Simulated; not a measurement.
`NC(O)(F)F` + HCl → `OC(F)(F)Cl` + NH₃  (substitution at a C–N bond)

Calculated with an electronic-structure code (gas phase, PBE0-D4/def2-TZVP geometries, no zero-point term in ΔE). CCSD(T)/CBS is the MP2 limit (def2-TZVPP, def2-QZVPP) plus CCSD(T) − MP2 in def2-TZVPP, frozen cores. This one scheme is used for every species. Functionals use def2-TZVPP. HSE06 is defined as in plane-wave codes. Each species was taken in one conformer, which may not be the lowest.

```json
{"level": "LDA (SPW92)", "ΔE (kJ/mol)": "47.1", "difference from CCSD(T)/CBS": "0.1"}
{"level": "PBE-D4", "ΔE (kJ/mol)": "38.7", "difference from CCSD(T)/CBS": "-8.3"}
{"level": "BLYP-D4", "ΔE (kJ/mol)": "38.4", "difference from CCSD(T)/CBS": "-8.6"}
{"level": "B97M-V", "ΔE (kJ/mol)": "45.7", "difference from CCSD(T)/CBS": "-1.3"}
{"level": "CAM-B3LYP-D4", "ΔE (kJ/mol)": "50.7", "difference from CCSD(T)/CBS": "3.7"}
{"level": "B2PLYP", "ΔE (kJ/mol)": "47.1", "difference from CCSD(T)/CBS": "0.1"}
{"level": "BLYP", "ΔE (kJ/mol)": "38.8", "difference from CCSD(T)/CBS": "-8.2"}
{"level": "r2SCAN", "ΔE (kJ/mol)": "44.3", "difference from CCSD(T)/CBS": "-2.7"}
{"level": "r2SCAN0", "ΔE (kJ/mol)": "49.9", "difference from CCSD(T)/CBS": "2.9"}
{"level": "HSE06", "ΔE (kJ/mol)": "46.5", "difference from CCSD(T)/CBS": "-0.5"}
{"level": "BHLYP", "ΔE (kJ/mol)": "54.5", "difference from CCSD(T)/CBS": "7.5"}
{"level": "CAM-B3LYP", "ΔE (kJ/mol)": "51.0", "difference from CCSD(T)/CBS": "4.0"}
{"level": "MP2/def2-SVP", "ΔE (kJ/mol)": "63.7", "difference from CCSD(T)/CBS": "16.7"}
{"level": "HF/def2-QZVPP", "ΔE (kJ/mol)": "62.3", "difference from CCSD(T)/CBS": "15.3"}
{"level": "HF/CBS(def2)", "ΔE (kJ/mol)": "62.2", "difference from CCSD(T)/CBS": "15.2"}
{"level": "MP2/CBS(def2)", "ΔE (kJ/mol)": "43.6", "difference from CCSD(T)/CBS": "-3.4"}
{"level": "CCSD(T)/CBS", "ΔE (kJ/mol)": "47.0", "difference from CCSD(T)/CBS": "0"}
```

Largest T1 diagnostic among the species: 0.011.

From PBE to PBE0 (25 % exact exchange), in def2-TZVPP and without D4, ΔE moves by +7.8 kJ/mol. Leaving LDA and LC-ωPBE aside and taking each functional with its dispersion term where it has one, the values, not all of them listed here, spread over 15.4 kJ/mol, from revPBE-D4 to BHLYP-D4. LDA lies +8.2 kJ/mol from PBE without D4. At CCSD(T), def2-SVP lies +18.9 kJ/mol from the extrapolated value and def2-TZVPP +4.3 kJ/mol.

CCSD(T)/CBS has its own doubt, a few kJ/mol and more with outer-core shells, so smaller differences from it don't rank the levels.

Wall-clock times of runs on species here (2 to 8 atoms): revPBE-D4/def2-TZVPP single point (4 runs), 0.2 to 2.3 s each; PBE-D4/def2-TZVPP single point (4 runs), 0.25 to 2.9 s each; BHLYP-D4/def2-TZVPP single point (4 runs), 0.25 to 3.3 s each; LC-wPBE/def2-TZVPP single point (3 runs), 0.75 to 2.8 s each; PBE0-D4/def2-TZVP relaxation (4 runs), 0.65 to 28 s each; PBE0-D4/def2-TZVP vibrational analysis (4 runs), 1.5 s to 1.8 min each. They ran on 2 threads of AMD EPYC 7R13 or Arm Neoverse V1 (where recorded). Some hosts were shared with other jobs. The program was a development build.
